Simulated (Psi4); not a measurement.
# AlCl2 (SMILES [Cl][Al][Cl]): U-wB97M-V/def2-TZVPD (sweep point 6)

What is the vertical ionisation energy of AlCl2 at U-wB97M-V/def2-TZVPD (sweep point 6)? 

The results are computed with Psi4 1.11.

4 further runs of the same task are left out: 4 set aside as unsound or not needed.

### Step 1. Starting point

AlCl2 has 3 atoms, charge 0, and is taken as a doublet. As SMILES, `[Cl][Al][Cl]`. The coordinates come from a PBE0-D4/def2-TZVP relaxation.

Bond lengths: Cl1–Al2 2.102 Å, Al2–Cl3 2.102 Å. Angles: Cl1–Al2–Cl3 118.9°.

### Step 2. A single-point energy at U-wB97M-V/def2-TZVPD (sweep point 6)

calc.in

```
memory 1600 MB

molecule {
  0 2
  Cl     1.374800     0.868300     0.838700
  Al    -0.432100     0.520700    -0.177200
  Cl    -0.953600    -1.453800    -0.674700
  symmetry c1
}

set {
  reference uks
  puream true
  scf_type pk
  dft_radial_points 99
  dft_spherical_points 590
  maxiter 150
}

energy_value = energy('wb97m-v/def2-TZVPD')
print_variables()
```

Command:

```bash
$ psi4 calc.in calc.out -n 1
```

calc.out:

```text
[...]
  Running in c1 symmetry.
[...]
  Nuclear repulsion =  153.526194826504110
[...]
  Multiplicity = 2
[...]
  Nalpha       = 24
  Nbeta        = 23
[...]
    Number of basis functions: 135
[...]
   @UKS iter   1: -1162.85631786113390   -3.92151e-01   3.03888e-03 ADIIS/DIIS
[...]
   @UKS iter   7: -1162.90689036124422   -5.89967e-07   9.57148e-07 DIIS
[...]
   @S^2 Observed:                7.511486953E-01
[...]
    Orbital Energies [Eh]
    ---------------------
    Alpha Occupied:
       1A   -101.869642     2A   -101.869633     3A    -56.376585
       4A     -9.643571     5A     -9.643561     6A     -7.345539
       7A     -7.345530     8A     -7.341787     9A     -7.341777
      10A     -7.341350    11A     -7.341340    12A     -4.356030
      13A     -2.871095    14A     -2.869859    15A     -2.866816
      16A     -0.949265    17A     -0.938175    18A     -0.552275
      19A     -0.489279    20A     -0.456704    21A     -0.452997
      22A     -0.435189    23A     -0.427845    24A     -0.308658
    Alpha Virtual:
      25A     -0.003570    26A      0.028393    27A      0.043510
[...]
  @UKS Final Energy: -1162.90689036124422
   => Energetics <=
    Nuclear Repulsion Energy =            153.5261948265041099
    One-Electron Energy =               -1914.1399452554428535
    Two-Electron Energy =                 655.4578414863958642
    DFT Exchange-Correlation Energy =     -57.9474804659445297
    Empirical Dispersion Energy =           0.0000000000000000
    VV10 Nonlocal Energy =                  0.1964990472432728
    Total Energy =                      -1162.9068903612442227
[...]
 Multipole Moments:
 ------------------------------------------------------------------------------------
     Multipole            Electronic (a.u.)      Nuclear  (a.u.)        Total (a.u.)
 ------------------------------------------------------------------------------------
 L = 1.  Multiply by 2.5417464519 to convert [e a0] to [Debye]
 Dipole X            :         -0.5292246            0.1098554           -0.4193692
 Dipole Y            :          0.6282617           -0.1303686            0.4978931
 Dipole Z            :          0.0000000           -0.0000000            0.0000000
 Magnitude           :                                                    0.6509747
[...]
```

Run time: 29 s. Hardware: 1 thread of AMD EPYC 9R45 (Zen 5), shared host; peak memory 1.1 GiB.

### Step 3. The singlet cation, same level

input.inp

```
memory 1.6 GB

molecule system {
  1 1
  Cl     1.374800     0.868300     0.838700
  Al    -0.432100     0.520700    -0.177200
  Cl    -0.953600    -1.453800    -0.674700
  symmetry c1
}

set {
  puream               true
  scf_type             pk
  dft_radial_points    99
  dft_spherical_points 590
}

e = energy("wb97m-v/def2-TZVPD")
```

Command:

```bash
$ psi4 -i input.inp -o input.out -n 1
```

input.out:

```text
[...]
  Running in c1 symmetry.
[...]
  Nuclear repulsion =  153.526194826504110
[...]
  Multiplicity = 1
[...]
  Nalpha       = 23
  Nbeta        = 23
[...]
    Number of basis functions: 135
[...]
   @RKS iter   1: -1162.50925583292496   -4.50894e-02   3.04054e-03 ADIIS/DIIS
[...]
   @RKS iter   8: -1162.58730691421374   -1.03221e-07   3.27252e-07 DIIS
[...]
    Orbital Energies [Eh]
    ---------------------
    Doubly Occupied:
       1A   -102.100055     2A   -102.100048     3A    -56.678304
       4A     -9.870913     5A     -9.870904     6A     -7.573916
       7A     -7.573908     8A     -7.568374     9A     -7.568366
      10A     -7.568016    11A     -7.568008    12A     -4.651765
      13A     -3.167250    14A     -3.166194    15A     -3.160575
      16A     -1.163684    17A     -1.151887    18A     -0.763641
      19A     -0.694448    20A     -0.664206    21A     -0.661801
      22A     -0.642904    23A     -0.635521
[...]
  @RKS Final Energy: -1162.58730691421374
   => Energetics <=
    Nuclear Repulsion Energy =            153.5261948265041099
    One-Electron Energy =               -1902.9154988118671099
    Two-Electron Energy =                 644.4212985027877494
    DFT Exchange-Correlation Energy =     -57.8133979924737815
    Empirical Dispersion Energy =           0.0000000000000000
    VV10 Nonlocal Energy =                  0.1940965608352083
    Total Energy =                      -1162.5873069142137410
[...]
 Multipole Moments:
 ------------------------------------------------------------------------------------
     Multipole            Electronic (a.u.)      Nuclear  (a.u.)        Total (a.u.)
 ------------------------------------------------------------------------------------
 L = 1.  Multiply by 2.5417464519 to convert [e a0] to [Debye]
 Dipole X            :         -1.3851764            0.1098554           -1.2753210
 Dipole Y            :          1.6439178           -0.1303686            1.5135491
 Dipole Z            :          0.0000000           -0.0000000            0.0000000
 Magnitude           :                                                    1.9792106
[...]
```

Wall time 24 s (1 thread of AMD EPYC 9R45 (Zen 5), shared host); peak memory 1.1 GiB.

### Step 4. Results

Level: U-wB97M-V/def2-TZVPD (sweep point 6).

| quantity | value |
| --- | --- |
| doublet AlCl2: total energy | -1162.90689 Eh |
| doublet AlCl2: dipole moment | 1.65 D |
| doublet AlCl2: HOMO energy (highest over α and β) | -8.40 eV |
| doublet AlCl2: LUMO energy (lowest over α and β) | -1.95 eV |
| doublet AlCl2: ⟨S²⟩ | 0.751 |
| singlet cation: total energy | -1162.58731 Eh |
| singlet cation: HOMO energy | -17.29 eV |
| singlet cation: LUMO energy | -8.95 eV |
| singlet cation: HOMO–LUMO gap | 8.34 eV |
| vertical ionisation energy (to the singlet cation) | 8.696 eV |

**Reading.** The vertical ionisation energy comes to 8.70 eV (201 kcal/mol). 
